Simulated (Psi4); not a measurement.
**BSiH5 (boranylsilane): HSE06/def2-TZVP**

What is the vertical singlet–triplet gap of BSiH5 (boranylsilane) at HSE06/def2-TZVP? 

The results are computed with Psi4 1.11.

1 further run of the same task is left out (set aside as unsound or not needed).

### 1 The molecule

The species is BSiH5 (7 atoms), meant as a singlet with charge 0. As SMILES, `B[SiH3]`. The coordinates come from a PBE0-D4/def2-TZVP relaxation.

Bond lengths: B1–Si2 2.010 Å, B1–H3 1.196 Å, B1–H4 1.195 Å, Si2–H5 1.492 Å, Si2–H6 1.492 Å, Si2–H7 1.487 Å. Angles: B1–Si2–H5 108.8°, B1–Si2–H6 108.8°, B1–Si2–H7 115.1°, Si2–B1–H3 118.9°, Si2–B1–H4 123.6°, H5–Si2–H6 107.3°, H5–Si2–H7 108.3°, H6–Si2–H7 108.3°, H3–B1–H4 117.5°.

### 2 The energy at HSE06/def2-TZVP

input.in reads:

```
memory 2200 mb

molecule {
  0 1
  B
  Si 1 2.009933
  H 1 1.19642 2 118.94554
  H 1 1.194994 3 117.45115 2 -179.99763
  H 2 1.492369 1 108.78924 4 121.71038
  H 2 1.492263 5 107.3331 1 -117.54871
  H 2 1.487359 6 108.28026 5 116.68502
  symmetry c1
}

set {
  basis                def2-TZVP
  puream               true
  e_convergence        1e-09
  d_convergence        1e-08
  scf_type             pk
  dft_radial_points    99
  dft_spherical_points 590
}

energy_value, wavefunction = energy('hse06', return_wfn=True)
oeprop(wavefunction, 'LOWDIN_CHARGES', 'MAYER_INDICES', 'DIPOLE')
```

Launch:

```sh
$ psi4 -i input.in -o input.out -n 1
```

input.out, shortened:

```text
[...]
  Running in c1 symmetry.
[...]
  Nuclear repulsion =   47.564449245815545
[...]
  Multiplicity = 1
[...]
  Nalpha       = 12
  Nbeta        = 12
[...]
    Number of basis functions: 98
[...]
   @RKS iter   1:  -317.06384404710656   -5.04357e-01   4.20371e-03 DIIS/ADIIS
[...]
   @RKS iter  10:  -317.15921492010460   -3.24007e-12   1.99210e-09 DIIS
[...]
    Orbital Energies [Eh]
    ---------------------
    Doubly Occupied:
       1A    -66.219467     2A     -6.792468     3A     -5.296558
       4A     -3.630074     5A     -3.629843     6A     -3.628926
       7A     -0.558783     8A     -0.480314     9A     -0.367786
      10A     -0.344850    11A     -0.328876    12A     -0.296607
[...]
  @RKS Final Energy:  -317.15921492010460
   => Energetics <=
    Nuclear Repulsion Energy =             47.5644492458155455
    One-Electron Energy =                -531.6006502233791480
    Two-Electron Energy =                 187.3924067020704456
    DFT Exchange-Correlation Energy =     -20.5154206446114138
    Empirical Dispersion Energy =           0.0000000000000000
    VV10 Nonlocal Energy =                  0.0000000000000000
    Total Energy =                       -317.1592149201046027
[...]
 Multipole Moments:
 ------------------------------------------------------------------------------------
     Multipole            Electronic (a.u.)      Nuclear  (a.u.)        Total (a.u.)
 ------------------------------------------------------------------------------------
 L = 1.  Multiply by 2.5417464519 to convert [e a0] to [Debye]
 Dipole X            :         -0.0001042            0.0000434           -0.0000608
 Dipole Y            :         -0.1775665            0.1610882           -0.0164782
 Dipole Z            :         -0.8272007            0.6811895           -0.1460112
 Magnitude           :                                                    0.1469381
[...]
```

It took 40 s on 1 thread of AMD EPYC 7R43 (Zen 3), shared host; peak memory 0.98 GiB.

### 3 The triplet: energy and gradient at UHSE06/def2-TZVP

job.in reads:

```
memory 2200 mb

molecule molecule1 {
  0 3
  B
  Si 1 2.009933
  H 1 1.19642 2 118.94554
  H 1 1.194994 3 117.45115 2 -179.99763
  H 2 1.492369 1 108.78924 4 121.71038
  H 2 1.492263 5 107.3331 1 -117.54871
  H 2 1.487359 6 108.28026 5 116.68502
  units angstrom
  symmetry c1
  no_reorient
  no_com
}

set {
  basis                def2-TZVP
  reference            uks
  puream               true
  e_convergence        1e-09
  d_convergence        1e-08
  scf_type             pk
  dft_radial_points    99
  dft_spherical_points 590
  maxiter              100
}

result, w = gradient("hse06", return_wfn=True)
oeprop(w, "LOWDIN_CHARGES", "MAYER_INDICES", "MULLIKEN_CHARGES", title="HSE06")
print_variables()
```

Launch:

```sh
$ psi4 job.in job.out -n 1
```

job.out, shortened:

```text
[...]
  Running in c1 symmetry.
[...]
  Nuclear repulsion =   47.564449245815545
[...]
  Multiplicity = 3
[...]
  Nalpha       = 13
  Nbeta        = 11
[...]
    Number of basis functions: 98
[...]
   @UKS iter   1:  -316.81035224721626   -2.50866e-01   5.40903e-03 DIIS/ADIIS
[...]
   @UKS iter  14:  -317.03821861631775   -7.44649e-12   9.14545e-09 DIIS
[...]
   @S^2 Observed:                2.005987783E+00
[...]
  @UKS Final Energy:  -317.03821861631775
   => Energetics <=
    Nuclear Repulsion Energy =             47.5644492458155455
    One-Electron Energy =                -530.7564978188624991
    Two-Electron Energy =                 186.6460803098254360
    DFT Exchange-Correlation Energy =     -20.4922503530962352
    Empirical Dispersion Energy =           0.0000000000000000
    VV10 Nonlocal Energy =                  0.0000000000000000
    Total Energy =                       -317.0382186163177494
[...]
 Multipole Moments:
 ------------------------------------------------------------------------------------
     Multipole            Electronic (a.u.)      Nuclear  (a.u.)        Total (a.u.)
 ------------------------------------------------------------------------------------
 L = 1.  Multiply by 2.5417464519 to convert [e a0] to [Debye]
 Dipole X            :         -0.0000955            0.0000434           -0.0000522
 Dipole Y            :         -0.1732069            0.1610882           -0.0121187
 Dipole Z            :         -0.0069431            0.6811895            0.6742464
 Magnitude           :                                                    0.6743553
[...]
  -Total Gradient:
     Atom            X                  Y                   Z
    ------   -----------------  -----------------  -----------------
       1       -0.000003032899     0.002301053020     0.049223171326
       2       -0.000027906473    -0.004825923107    -0.025236838212
       3        0.000000575851    -0.013449143257    -0.020413221909
       4       -0.000000650283     0.014787217233    -0.019098967185
       5       -0.001104666021    -0.000509849950     0.003566762579
       6        0.001134449424    -0.000525041828     0.003550768242
       7        0.000001228241     0.002221691762     0.008405784639
[...]
```

Wall time 79 s (1 thread of AMD EPYC 7R43 (Zen 3), shared host); peak memory 0.98 GiB.

### 4 What came out

At HSE06/def2-TZVP:

| quantity | value |
| --- | --- |
| singlet: total energy | -317.15921 Eh |
| singlet: dipole moment | 0.37 D |
| singlet: HOMO energy | -8.07 eV |
| singlet: LUMO energy | -2.86 eV |
| singlet: HOMO–LUMO gap | 5.21 eV |
| triplet: total energy | -317.03822 Eh |
| triplet: dipole moment | 1.71 D |
| triplet: HOMO energy (highest over α and β) | -4.83 eV |
| triplet: ⟨S²⟩ | 2.006 |
| triplet: largest force on an atom | 2.534 eV/Å |
| vertical energy of the triplet above the singlet | 3.292 eV |

At this shape the triplet lies 3.29 eV (76 kcal/mol) above the singlet. Mulliken charges (triplet) run from -0.33 on B1 to +0.17 on Si2; they depend strongly on the basis.
